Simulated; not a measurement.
Breaking the P1–H2 bond in PH (multiplicity 3 held). Energies count from the point at 1.429 Å.


R- and RO- levels are restricted; in cc, def2 and unpolarised 6-31G sets they are followed outwards from rest. Active spaces are followed from rest. Full CI gives the lowest state of the spin. Levels need not reach the same state.

Frozen-core correlation.

Run with an electronic-structure code.

Q: What energy at R = 5.714 Å does RO-SCS-MP2/cc-pV(D+d)Z give?

A: 227 kJ/mol

Q: What energy at R = 5.714 Å does FCI/cc-pV(D+d)Z give?

A: 273 kJ/mol

Q: What energy at R = 5.714 Å does SC-NEVPT2 on CASSCF(6,5)/cc-pV(D+d)Z give?

A: 263 kJ/mol

Doubts at one or more of the structures used: a restricted determinant that unrestricted orbitals would lower (RO-SCS-MP2/cc-pV(D+d)Z).
